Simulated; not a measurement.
**Nudged elastic band run: BClFH3**

Input file:

```yaml
crystal:
  periodic: [false, false, false]
  atoms:
    - { symbol: B, position_ang: [0.000143, 0.133307, 0.123981] }
    - { symbol: Cl, position_ang: [-0.010684, 0.579997, 1.863689] }
    - { symbol: H, position_ang: [1.056871, 0.182664, -0.437014] }
    - { symbol: H, position_ang: [-1.060035, 0.113328, -0.432284] }
    - { symbol: F, position_ang: [0.068979, -1.946696, 0.519475] }
    - { symbol: H, position_ang: [0.065026, -1.7918, 1.442854] }
basis:
  gaussian: { orbitals: def2-SVP }
hamiltonian:
  xc: b3lyp
  dispersion: d4
neb:
  order_check: false
  images: 5
  f_tol: 0.03
  max_iterations: 60
  initial_path: linear
  final_atoms:
    - { symbol: B, position_ang: [0.01438662, -0.34146806, -0.44909696] }
    - { symbol: Cl, position_ang: [0.00721638, 0.06767581, 2.55638133] }
    - { symbol: H, position_ang: [1.06316369, 0.22858667, -0.61506791] }
    - { symbol: H, position_ang: [-1.07000838, 0.15888659, -0.61088786] }
    - { symbol: F, position_ang: [0.0572792, -1.63596697, -0.15208853] }
    - { symbol: H, position_ang: [0.04826247, -1.20691404, 2.35146093] }
```

Command:

```bash
$ dft run input.yaml --threads 1 --pin off --max-ram 2048MiB --backend cpu --events-out ev --progress --plain --runs-dir out
```

Output, in part (warnings, iteration lines, the closing report on the highest movable image, with atoms numbered from 0):

```
NEB end point (image 0): max|allowed force component| = 1.064e-2 eV/Å (the criterion of neb.relax_end_points is 1.000e-2)
NEB end point (image 6): max|allowed force component| = 5.855e-3 eV/Å (the criterion of neb.relax_end_points is 1.000e-2)
NEB iter   1: max|band force component| = 3.706e0 eV/Å  barrier→ = 2.2916 eV  barrier← = 2.8906 eV  Δτ_max = 0.2000 Å  (167 SCF iters)
NEB iter   2: max|band force component| = 3.511e0 eV/Å  barrier→ = 1.2737 eV  barrier← = 1.8726 eV  Δτ_max = 0.2000 Å  (146 SCF iters)
NEB iter   3: max|band force component| = 6.184e0 eV/Å  barrier→ = 0.6634 eV  barrier← = 1.2624 eV  Δτ_max = 0.0992 Å  (161 SCF iters)
NEB iter   4: max|band force component| = 1.015e0 eV/Å  barrier→ = 0.4041 eV  barrier← = 1.0031 eV  Δτ_max = 0.1070 Å  (140 SCF iters)
NEB iter   5: max|band force component| = 8.348e-1 eV/Å  barrier→ = 0.3020 eV  barrier← = 0.9009 eV  CI = image 2  Δτ_max = 0.0989 Å  (144 SCF iters)
NEB iter   6: max|band force component| = 3.529e-1 eV/Å  barrier→ = 0.3259 eV  barrier← = 0.9249 eV  CI = image 2  Δτ_max = 0.0152 Å  (142 SCF iters)
NEB iter   7: max|band force component| = 1.213e-1 eV/Å  barrier→ = 0.3211 eV  barrier← = 0.9201 eV  CI = image 2  Δτ_max = 0.0110 Å  (143 SCF iters)
NEB iter   8: max|band force component| = 3.137e-2 eV/Å  barrier→ = 0.3206 eV  barrier← = 0.9195 eV  CI = image 2  Δτ_max = 0.0017 Å  (116 SCF iters)
NEB iter   9: max|band force component| = 1.453e-2 eV/Å  barrier→ = 0.3205 eV  barrier← = 0.9195 eV  CI = image 2  Δτ_max = 0.0000 Å  (224 SCF iters)
Total energy: -15958.87616499 eV, -586.4778817485 hartree
Atom 0 at     0.011460    -0.222784     0.012555 Å, force     0.000177    -0.004447     0.013671 eV/Å
Atom 1 at    -0.000304     0.259602     2.000516 Å, force     0.000048    -0.001999    -0.009028 eV/Å
Atom 2 at     1.060915     0.116283    -0.452686 Å, force    -0.000216     0.001332    -0.001877 eV/Å
Atom 3 at    -1.059751     0.046994    -0.448423 Å, force     0.000119     0.001341    -0.001877 eV/Å
Atom 4 at     0.060800    -1.706074     0.448212 Å, force    -0.000073     0.001815    -0.006500 eV/Å
Atom 5 at     0.047181    -1.223223     1.520527 Å, force    -0.000054     0.001957     0.005611 eV/Å
Dipole moment:     0.004178    -0.120110     0.125828 e Å
```

The forces met the threshold. Another band between the same ends (5 images) ends at a top of the same energy, where a vibrational analysis finds 1 clearly imaginary mode. The orbitals stay closed-shell, which can raise the energy where a bond breaks towards radicals; this wasn't checked here.

Final band (atoms are numbered from 1 in the order of the input):

| image | path coordinate (Å) | energy (eV) | B1–Cl2 (Å) | F5–H6 (Å) | B1–F5 (Å) |
| --- | --- | --- | --- | --- | --- |
| 0 | 0.00 | 0.00 | 1.80 | 0.94 | 2.12 |
| 1 | 0.41 | 0.07 | 1.87 | 0.97 | 1.79 |
| 2 | 0.83 | 0.32 | 2.05 | 1.18 | 1.55 |
| 3 | 1.17 | -0.07 | 2.27 | 1.54 | 1.41 |
| 4 | 1.51 | -0.45 | 2.58 | 1.89 | 1.35 |
| 5 | 1.86 | -0.58 | 2.86 | 2.21 | 1.34 |
| 6 | 2.20 | -0.60 | 3.03 | 2.54 | 1.33 |

Time of the run: 29 s on 1 thread of AMD EPYC 9B45 (Zen 5), on a shared host, peak memory 0.13 GiB.
